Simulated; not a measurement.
Input for the program: U-PBE/def2-TZVPPD on NaF, a point of a bond scan (R = 3.854 Å). Files ending in .json are basis or fitting sets from the Basis Set Exchange.

Input:
```yaml
crystal:
  periodic: [false, false, false]
  atoms:
    - {symbol: Na, position_ang: [-0.00000000, -0.00000000, -0.86715616]}
    - {symbol: F, position_ang: [0.00000000, 0.00000000, 2.98687122]}
basis:
  gaussian:
    orbitals: def2-TZVPPD.json
hamiltonian:
  xc: {name: PBE}
magnetization: {spin_polarized: true, initial_magnetization: 0}
```

Program output:

```
WARN dft: RAYON_NUM_THREADS=1 ignored (pool sized by the plan → 1); use --threads N
Functional definition: PBE
integrals: 0.01 GiB planned
515 factors; their error is unknown
mean field: 0.16 GiB planned
mean field evaluation 1: about -7121.6599 eV, gradient 3.9e1 eV
mean field evaluation 2: about -6793.1839 eV, gradient 1.1e2 eV
mean field evaluation 4: about -7121.9797 eV, gradient 3.9e1 eV
mean field evaluation 8: about -7127.1117 eV, gradient 5.6e0 eV
mean field evaluation 16: about -7127.2756 eV, gradient 1.5e-1 eV
mean field evaluation 32: about -7127.2661 eV, gradient 2.3e0 eV
mean field evaluation 64: about -7127.2711 eV, gradient 7.1e-3 eV
mean field evaluation 96: about -7127.2915 eV, gradient 1.2e-6 eV
mean field evaluation 128: about -7118.1525 eV, gradient 3.6e1 eV
mean field evaluation 160: about -7127.0787 eV, gradient 6.6e0 eV
mean field -7127.29153784 eV, -261.9231329640 hartree, gradient 3.9e-6 eV, S^2 0.174817; 13 other end points of the search recorded, 0 dependent functions left out
reference -7127.29158001 eV, -261.9231345137 hartree; 10, 10 occupied and 65, 65 virtual orbitals, 515 factors
Total energy: -7127.29158001 eV, -261.9231345137 hartree
```

The calculation finished and met its thresholds. Its determinant has ⟨S²⟩ = 0.17, a mixture of spin states.

Cost: about 5 core-seconds (a rough figure).
